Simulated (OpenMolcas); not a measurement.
**SiH3 (silyl radical) at 3 levels**

Aim: a comparison of 3 runs (UB3LYP/6-31G, UPBE/6-31G, ROMP2/6-31G) of SiH3 (silyl radical). 

The calculation is run with OpenMolcas 26.06.

### 1 The molecule

SiH3 has 4 atoms, charge 0, and is taken as a doublet. SMILES: `[SiH3]`. The Si1–H4 distance was set to 2.229 Å, away from the relaxed value. At this shape the atoms don't form one bonded unit as the SMILES string has it.

Bond lengths: Si1–H2 1.486 Å, Si1–H3 1.486 Å. Angles: H2–Si1–H3 111.2°. A long bond or contact: Si1–H4 2.229 Å.

### 2 The energy at UB3LYP/6-31G (run 1)

Contents of test.inp:

```
&GATEWAY
BASLIB=$CurrDir
BASISSET
Si.6-31G....
Si1 0.755137 -0.421994 0.263970 angstrom
End of Basis
BASISSET
H.6-31G....
H2 1.020507 0.270206 1.551900 angstrom
H3 0.237317 -1.796744 0.488130 angstrom
H4 -0.628890 0.763250 -1.019990 angstrom
End of Basis
&SEWARD
GRIDINPUT
Grid=UltraFine
End of Grid
&SCF
UHF
SPIN=2
KSDFT=B3LYP
THRESHOLDS=1e-10 1e-07 1e-07 1e-05
PRORBITALS=1 1
```

The basis set 6-31G is read from a file made from the Basis Set Exchange's data (not shown).

The run is started by

```
$ export MOLCAS_MEM=1860
$ pymolcas test.inp > test.log
```

The program printed:

```text
--- Start Module: gateway ---
[...]
--- Stop Module: gateway /rc=_RC_ALL_IS_WELL_ ---
--- Start Module: seward ---
[...]
      Basis functions           19
--- Stop Module: seward /rc=_RC_ALL_IS_WELL_ ---
--- Start Module: scf ---
[...]
       Convergence after  12 Iterations
[...]
::    Total KS-DFT energy                            -291.1422653525
[...]
      Total spin, S                                     0.5009822162
[...]
      Total electronic charge=   17.000000
      Total            charge=   -0.000000
[...]
      Dipole Moment (debye):
      Origin of the operator (angstrom)=    0.7019   -0.4057    0.2714
                   X=  6.2093E-01               Y= -6.6970E-01               Z=  8.4407E-01           Total=  1.2436E+00
      Quadrupole Moment (debye*angstrom):
[...]
--- Stop Module: scf /rc=_RC_ALL_IS_WELL_ ---
[...]
```

It took 6 s on 1 thread of Arm Neoverse V1, shared host; peak memory 0.37 GiB.

### 3 The energy at UPBE/6-31G (run 2)

Contents of test.inp:

```
* H3Si Kohn-Sham DFT

&GATEWAY
  BasLib
  $CurrDir
  BasisSet
  Si.6-31G....
  Si1 0.755137 -0.421994 0.263970 angstrom
  End of Basis
  BasisSet
  H.6-31G....
  H2 1.020507 0.270206 1.551900 angstrom
  H3 0.237317 -1.796744 0.488130 angstrom
  H4 -0.628890 0.763250 -1.019990 angstrom
  End of Basis

&SEWARD
  GridInput
  Grid=UltraFine
  End of Grid

&SCF
  UHF
  Spin
  2
  KSDFT
  PBE
  Thresholds
  1e-10 1e-07 1e-07 1e-05
  PrOrbitals
  1 1
```

The basis set 6-31G is read from a file made from the Basis Set Exchange's data (not shown).

The run is started by

```
$ export MOLCAS_MEM=1860
$ pymolcas test.inp > test.log
```

The program printed:

```text
--- Start Module: gateway ---
[...]
--- Stop Module: gateway /rc=_RC_ALL_IS_WELL_ ---
--- Start Module: seward ---
[...]
      Basis functions           19
--- Stop Module: seward /rc=_RC_ALL_IS_WELL_ ---
--- Start Module: scf ---
[...]
       Convergence after  14 Iterations
[...]
::    Total KS-DFT energy                            -290.9640873136
[...]
      Total spin, S                                     0.5005535467
[...]
      Total electronic charge=   17.000000
      Total            charge=   -0.000000
[...]
      Dipole Moment (debye):
      Origin of the operator (angstrom)=    0.7019   -0.4057    0.2714
                   X=  4.9556E-01               Y= -6.0380E-01               Z=  8.0833E-01           Total=  1.1241E+00
      Quadrupole Moment (debye*angstrom):
[...]
--- Stop Module: scf /rc=_RC_ALL_IS_WELL_ ---
[...]
```

It took 5.7 s on 1 thread of Arm Neoverse V1, shared host; peak memory 0.37 GiB.

### 4 The energy at ROMP2/6-31G (run 3)

Contents of test.inp:

```
* H3Si ROMP2
>>> EXPORT MOLCAS_PRINT=2
&GATEWAY
BasLib=$CurrDir
BasisSet
Si.6-31G....
Si1 0.755137 -0.421994 0.263970 angstrom
End of Basis
BasisSet
H.6-31G....
H2 1.020507 0.270206 1.551900 angstrom
H3 0.237317 -1.796744 0.488130 angstrom
H4 -0.628890 0.763250 -1.019990 angstrom
End of Basis
&SEWARD
&SCF
UHF
Spin=2
Thresholds=1e-10 1e-07 1e-07 1e-05
PrOrbitals=1 1
&RASSCF
FileOrb=$Project.UnaOrb
Spin=2
Nactel=1 0 0
Inactive=8
Ras2=1
OutOrbitals=Canonical
OrbListing=Nothing
&CASPT2
IPEA=0.0
Frozen=5
```

The basis set 6-31G is read from a file made from the Basis Set Exchange's data (not shown).

The run is started by

```
$ export MOLCAS_MEM=1860
$ pymolcas test.inp > test.log
```

The program printed:

```text
--- Start Module: gateway ---
[...]
--- Stop Module: gateway /rc=_RC_ALL_IS_WELL_ ---
[...]
      Basis functions           19
[...]
       Convergence after  22 Iterations
[...]
::    Total SCF energy                               -290.4920181433
[...]
      Total spin, S                                     0.5013612372
[...]
--- Start Module: rasscf ---
[...]
      Number of active orbitals                  1
[...]
      Spin quantum number                      0.5
[...]
      Active orbitals                            1
[...]
      Number of CSFs                             1
[...]
      Number of root(s) required                 1
[...]
      Convergence after  7 iterations
[...]
      printout of CI-coefficients larger than  0.05 for root  1
      energy=    -290.491425
      conf/sym  1     Coeff  Weight
             1  u   1.00000 1.00000
      Natural orbitals and occupation numbers for root  1
      sym 1:   1.000000
      ************************************************************************************************************************
      *                                                    Final results                                                     *
[...]
::    RASSCF root number  1 Total energy:   -290.49142521
[...]
      Total electronic charge=   17.000000
      Total            charge=   -0.000000
[...]
      Dipole Moment (debye):
      Origin of the operator (angstrom)=    0.7019   -0.4057    0.2714
                   X=  1.0604E+00               Y= -8.2329E-01               Z=  8.1890E-01           Total=  1.5725E+00
      Quadrupole Moment (debye*angstrom):
[...]
--- Stop Module: rasscf /rc=_RC_ALL_IS_WELL_ ---
--- Start Module: caspt2 ---
[...]
 ###    WARNING: User changed nr of frozen orbitals.                         ###
 ###############################################################################
[...]
      E2 (Variational):          -0.0586602240
      Total energy:            -290.5500854316
[...]
      Reference weight:           0.96096
[...]
::    CASPT2 Root  1     Total energy:   -290.55008543
[...]
--- Stop Module: caspt2 /rc=_RC_ALL_IS_WELL_ ---
[...]
```

Run time: 2.6 s. Hardware: 1 thread of Arm Neoverse V1, shared host; peak memory 0.37 GiB.

### 5 Overview of the runs

```tsv
run	level	integration grid	frozen core orbitals	energy (Eh)	dipole moment (D)	HOMO energy (eV)	LUMO energy (eV)	wall time
1	UB3LYP/6-31G	UltraFine	–	-291.142265	1.24	-6.32	-3.44	6 s
2	UPBE/6-31G	UltraFine	–	-290.964087	1.12	-5.52	-3.94	5.7 s
3	ROMP2/6-31G	–	5	-290.550085	–	–	–	2.6 s
```

### 6 What came out

```
           quantity          value
run 3: total energy  -290.55009 Eh
```

What this shows: Totals of different functionals can't be ranked against each other. All runs together took 14 s, the longest 6 s.
